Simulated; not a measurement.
The same path of CH$_{5}$BO (8 atoms, charge 0, multiplicity 1) was run twice with different band settings. Lost on the way: B1–C2, B1–H6. Made: C2–H6.

The calculation used RKS PBE-D4/def2-SVP.

Relaxed end points:

```xyz
8
Properties=species:S:1:pos:R:3
B 0.431 -0.022 -0.053
C 0.707 -0.059 1.497
H -0.168 -0.315 2.131
H 1.517 -0.790 1.714
H 1.106 0.923 1.834
H 1.306 0.274 -0.854
O -0.772 -0.314 -0.623
H -1.449 -0.543 0.042
```

```xyz
8
Properties=species:S:1:pos:R:3
B -1.150 0.008 -1.694
C 1.156 -0.168 1.495
H 0.432 -1.007 1.529
H 1.734 -0.183 2.438
H 0.643 0.812 1.427
H 1.839 -0.296 0.636
O -1.346 0.017 -0.408
H -0.631 -0.028 0.267
```

Common settings: movable images 9; climbing image yes; spring 5.0 eV/Å²; optimiser quadratic models (default); start path through a guess of the saddle point; iteration limit 60; end points relaxed.

| run | force threshold |
| --- | --- |
| 1 | 0.05 eV/Å |
| 2 | 0.2 eV/Å |

Task: What does each run give, and how far can it be trusted?

Result: Run 1: converged after 30 iterations, highest image 4.023 eV above the first end. The profile has 2 maxima (images 1, 4) with wells between them (image 2): this band takes more than one step, which may be the mechanism or a detour left from its start path. Neighbouring images differ by up to 3.9 eV, so the band resolves the path poorly. A vibrational analysis at the climbing image gives one clearly imaginary mode, 1260i cm⁻¹: a first-order saddle point.
Run 2: converged after 20 iterations, highest image 4.023 eV above the first end. The threshold of 0.2 eV/Å is loose, so the images may lie well off the minimum-energy path. The profile has 2 maxima (images 1, 4) with wells between them (image 2): this band takes more than one step, which may be the mechanism or a detour left from its start path. Neighbouring images differ by up to 3.8 eV, so the band resolves the path poorly. Another band between the same ends (9 images) ends at a top of the same energy, where a vibrational analysis finds 1 clearly imaginary mode.
The orbitals stay closed-shell, which can raise the energy where a bond breaks towards radicals; this wasn't checked here.

Wall time of the runs: PBE-D4/def2-SVP relaxation (2 runs, 8 atoms), 9.6 to 34 s each; PBE-D4/def2-SVP vibrational analysis, 39 s; PBE-D4/def2-SVP path search (2 runs, 8 atoms), 4 to 5.9 min each. They ran on one thread of Arm Neoverse V1. Launch command: `dft run input.yaml --threads 1 --pin off --max-ram 2048MiB --backend cpu --events-out ev --progress --plain --runs-dir out`. Each time covers all that its run computed. The hosts were shared, so the times are rough. The program was a development build.
